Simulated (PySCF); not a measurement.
A table of computed properties in which two entries of one column were swapped by mistake.

| no. | species (SMILES) | level of the electronic properties | smallest rotational constant | HOMO–LUMO gap | HOMO energy |
| --- | --- | --- | --- | --- | --- |
| 1 | C=C[Si@@H]([SiH2][SiH3])[SiH2]SC | PBE0/pcSseg-1 | 1.509 GHz | 5.81 eV | -6.68 eV |
| 2 | C=CC[SiH2]S | PBE0/pcSseg-1 | 0.392 GHz | 6.98 eV | -7.14 eV |
| 3 | c1ccc2cccc-2cc1 | PBE0/pcSseg-1 | 0.883 GHz | 3.65 eV | -5.75 eV |
| 4 | CC1=C(F)P(C)CC1 | CAM-B3LYP/def2-SVPD | 1.129 GHz | 8.81 eV | -7.74 eV |
| 5 | C[C@@H]1C[Si@@H](CF)N1 | CAM-B3LYP/def2-SVPD | 1.013 GHz | 9.25 eV | -8.14 eV |
| 6 | CCP1C=C(F)CC1 | PBE0/def2-SVPD | 0.994 GHz | 6.36 eV | -6.48 eV |
| 7 | Fc1cc[s+]cc1 | wB97X-D/def2-SVPD | 1.337 GHz | 9.30 eV | -15.64 eV |

Geometries and rotational constants: GFN2-xTB. All species are isolated and taken at one optimised geometry, non-relativistic unless stated. Electronic properties by PySCF.

The conformers computed, where there is a choice (atom-mapped SMILES and torsion angles):
- `[CH2:1]=[CH:2][Si@@H:3]([SiH2:4][SiH3:5])[SiH2:6][S:7][CH3:8]`: C1–C2–Si3–Si4 114°, C2–Si3–Si4–Si5 88°, C2–Si3–Si6–S7 -167°, Si3–Si6–S7–C8 166°
- `[CH2:1]=[CH:2][CH2:3][SiH2:4][SH:5]`: C1–C2–C3–Si4 -102°, C2–C3–Si4–S5 59°, H–S5–Si4–C3 -25°
- `[CH3:1][C@@H:2]1[CH2:3][Si@@H:4]([CH2:5][F:6])[NH:7]1`: C3–Si4–C5–F6 -176°

The conformers of `CC1=C(F)P(C)CC1` and `CCP1C=C(F)CC1` aren't listed.

Problem. Which two entries changed places?

Solution. The smallest rotational constant of rows 1 and 2. The true values are 0.392 GHz for `C=C[Si@@H]([SiH2][SiH3])[SiH2]SC` (22 atoms, 104 electrons) and 1.509 GHz for `C=CC[SiH2]S` (13 atoms, 56 electrons), the smallest and the largest in that column.

Problem. Restore the column in rising order.

Solution. row 1: 0.392 GHz, row 3: 0.883 GHz, row 6: 0.994 GHz, row 5: 1.013 GHz, row 4: 1.129 GHz, row 7: 1.337 GHz, row 2: 1.509 GHz.

Problem. Give the restored column in cm⁻¹.

Solution. row 1: 0.0131 cm⁻¹, row 2: 0.0503 cm⁻¹, row 3: 0.0294 cm⁻¹, row 4: 0.0377 cm⁻¹, row 5: 0.0338 cm⁻¹, row 6: 0.0332 cm⁻¹, row 7: 0.0446 cm⁻¹.

Wall time of the runs: TDDFT wB97X-D/def2-SVPD (11 atoms), 28 s; TDDFT PBE0/def2-SVPD (18 atoms), 52 s; PBE0/pcSseg-1 NMR shielding (3 runs, 13 to 22 atoms), 32 s to 1.7 min each; TDDFT CAM-B3LYP/def2-SVPD (2 runs, 17 to 18 atoms), 1.9 to 2.7 min each. They ran on one thread of Arm Neoverse N1 or Intel Xeon at 2.5 GHz (where recorded). This isn't a like-for-like benchmark. Some hosts were shared, so the times are rough.
